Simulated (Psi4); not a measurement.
**[C3H5]− (SMILES C=C[CH2-]) at PBE0/cc-pVDZ-F12 (sweep point 1)**

Aim: the vertical ionisation energy of [C3H5]− at PBE0/cc-pVDZ-F12 (sweep point 1), from 2 runs. 

Program for the calculation: Psi4 1.11.

### 1 The molecule

[C3H5]− has 8 atoms, charge -1, and is taken as a singlet. As SMILES, `C=C[CH2-]`. The shape is that of a GFN2-xTB optimisation. This is one conformer, not always the lowest.

Bond lengths: C1–C2 1.373 Å, C2–C3 1.374 Å, C1–H4 1.084 Å, C1–H5 1.085 Å, C2–H6 1.100 Å, C3–H7 1.084 Å, C3–H8 1.085 Å. Angles: C1–C2–C3 129.8°, C1–C2–H6 115.1°, C3–C2–H6 115.1°, C2–C1–H4 122.0°, C2–C1–H5 121.9°, C2–C3–H7 122.0°, C2–C3–H8 121.9°, H4–C1–H5 116.1°, H7–C3–H8 116.1°.

### 2 A single-point energy at PBE0/cc-pVDZ-F12 (sweep point 1)

c3h5.dat reads:

```
memory 1600 mb

molecule system {
  -1 1
  C     -0.442920     0.972840    -0.656060
  C      0.234840     0.220100     0.271580
  C      0.265400    -1.142430     0.444810
  H     -1.078560     0.521640    -1.409180
  H     -0.368470     2.055030    -0.681190
  H      0.847520     0.794620     0.981140
  H     -0.302810    -1.815020    -0.187050
  H      0.845000    -1.606780     1.235950
  symmetry c1
}

set basis cc-pVDZ-F12
set puream true
set scf_type pk
set dft_radial_points 99
set dft_spherical_points 590

result = energy("pbe0")
```

The run is started by

```sh
$ psi4 c3h5.dat c3h5.out -n 1
```

c3h5.out:

```text
[...]
  Running in c1 symmetry.
[...]
  Nuclear repulsion =   64.952743080354139
[...]
  Multiplicity = 1
[...]
  Nalpha       = 12
  Nbeta        = 12
[...]
    Number of basis functions: 135
[...]
   @RKS iter   1:  -116.56150817518460   -1.28280e-01   7.60651e-03 ADIIS/DIIS
[...]
   @RKS iter   9:  -117.15892360947851   -6.65983e-08   8.42302e-07 DIIS
[...]
    Orbital Energies [Eh]
    ---------------------
    Doubly Occupied:
       1A    -10.016409     2A     -9.974890     3A     -9.974860
       4A     -0.583453     5A     -0.461191     6A     -0.345831
       7A     -0.263890     8A     -0.221999     9A     -0.170641
      10A     -0.142109    11A     -0.097432    12A      0.050423
[...]
  @RKS Final Energy:  -117.15892360947851
   => Energetics <=
    Nuclear Repulsion Energy =             64.9527430803541392
    One-Electron Energy =                -289.9715490092675623
    Two-Electron Energy =                 121.6412572621156158
    DFT Exchange-Correlation Energy =     -13.7813749426807028
    Empirical Dispersion Energy =           0.0000000000000000
    VV10 Nonlocal Energy =                  0.0000000000000000
    Total Energy =                       -117.1589236094785065
[...]
 Multipole Moments:
 ------------------------------------------------------------------------------------
     Multipole            Electronic (a.u.)      Nuclear  (a.u.)        Total (a.u.)
 ------------------------------------------------------------------------------------
 L = 1.  Multiply by 2.5417464519 to convert [e a0] to [Debye]
 Dipole X            :          0.2718081           -0.1257003            0.1461077
 Dipole Y            :          0.2542947           -0.1107663            0.1435284
 Dipole Z            :          0.3112515           -0.1323011            0.1789504
 Magnitude           :                                                    0.2719763
[...]
```

It took 29 s on 1 thread of Intel Xeon Platinum 8488C (Sapphire Rapids), shared host; peak memory 0.99 GiB.

### 3 Doublet neutral C3H5

input.inp reads:

```
memory 1600 mb

molecule molecule1 {
  0 2
  C     -0.442920     0.972840    -0.656060
  C      0.234840     0.220100     0.271580
  C      0.265400    -1.142430     0.444810
  H     -1.078560     0.521640    -1.409180
  H     -0.368470     2.055030    -0.681190
  H      0.847520     0.794620     0.981140
  H     -0.302810    -1.815020    -0.187050
  H      0.845000    -1.606780     1.235950
  symmetry c1
}

set {
  reference            uks
  puream               true
  scf_type             pk
  dft_radial_points    99
  dft_spherical_points 590
  maxiter              150
}

energy("pbe0/cc-pVDZ-F12")
print_variables()
```

The run is started by

```sh
$ psi4 -n 1 input.inp input.out
```

input.out:

```text
[...]
  Running in c1 symmetry.
[...]
  Nuclear repulsion =   64.952743080354139
[...]
  Multiplicity = 2
[...]
  Nalpha       = 12
  Nbeta        = 11
[...]
    Number of basis functions: 135
[...]
   @UKS iter   1:  -116.84063310778272   -4.07405e-01   5.58888e-03 ADIIS/DIIS
[...]
   @UKS iter   9:  -117.14657046004970   -2.80665e-08   7.76133e-07 DIIS
[...]
   @S^2 Observed:                7.876427157E-01
[...]
    Orbital Energies [Eh]
    ---------------------
    Alpha Occupied:
       1A    -10.235101     2A    -10.234959     3A    -10.232940
       4A     -0.823868     5A     -0.712036     6A     -0.574709
       7A     -0.495351     8A     -0.457799     9A     -0.405197
      10A     -0.363936    11A     -0.343581    12A     -0.219212
    Alpha Virtual:
      13A      0.017485    14A      0.024867    15A      0.025001
      16A      0.027905    17A      0.059518    18A      0.060176
      19A      0.066000    20A      0.081854    21A      0.093023
      22A      0.104010    23A      0.111929    24A      0.128718
      25A      0.157714    26A      0.164308    27A      0.185489
[...]
  @UKS Final Energy:  -117.14657046004970
   => Energetics <=
    Nuclear Repulsion Energy =             64.9527430803541392
    One-Electron Energy =                -284.6064789659287726
    Two-Electron Energy =                 116.1237518333965824
    DFT Exchange-Correlation Energy =     -13.6165864078716439
    Empirical Dispersion Energy =           0.0000000000000000
    VV10 Nonlocal Energy =                  0.0000000000000000
    Total Energy =                       -117.1465704600497020
[...]
 Multipole Moments:
 ------------------------------------------------------------------------------------
     Multipole            Electronic (a.u.)      Nuclear  (a.u.)        Total (a.u.)
 ------------------------------------------------------------------------------------
 L = 1.  Multiply by 2.5417464519 to convert [e a0] to [Debye]
 Dipole X            :          0.1291096           -0.1257003            0.0034093
 Dipole Y            :          0.1167962           -0.1107663            0.0060299
 Dipole Z            :          0.1411042           -0.1323011            0.0088031
 Magnitude           :                                                    0.0112017
[...]
```

It took 40 s on 1 thread of Intel Xeon Platinum 8488C (Sapphire Rapids), shared host; peak memory 0.99 GiB.

### 4 Summary of results

Level: PBE0/cc-pVDZ-F12 (sweep point 1).

| quantity | value |
| --- | --- |
| singlet [C3H5]−: total energy | -117.15892 Eh |
| singlet [C3H5]−: HOMO energy | 1.37 eV |
| singlet [C3H5]−: LUMO energy | 3.95 eV |
| singlet [C3H5]−: HOMO–LUMO gap (to an unbound level, set by the basis) | 2.58 eV |
| doublet neutral C3H5: total energy | -117.14657 Eh |
| doublet neutral C3H5: dipole moment | 0.03 D |
| doublet neutral C3H5: HOMO energy (highest over α and β) | -5.97 eV |
| doublet neutral C3H5: LUMO energy (lowest over α and β) | -2.12 eV |
| doublet neutral C3H5: ⟨S²⟩ | 0.788 |
| vertical detachment energy (to the doublet neutral) | 0.336 eV |

The vertical ionisation energy comes to 0.34 eV (32.4 kJ/mol). −ε(HOMO) before ionisation, -1.37 eV, is 1.71 eV below this ionisation energy. The HOMO (singlet [C3H5]−) lies at positive energy, 1.37 eV; only total energies tell whether the electron is bound.
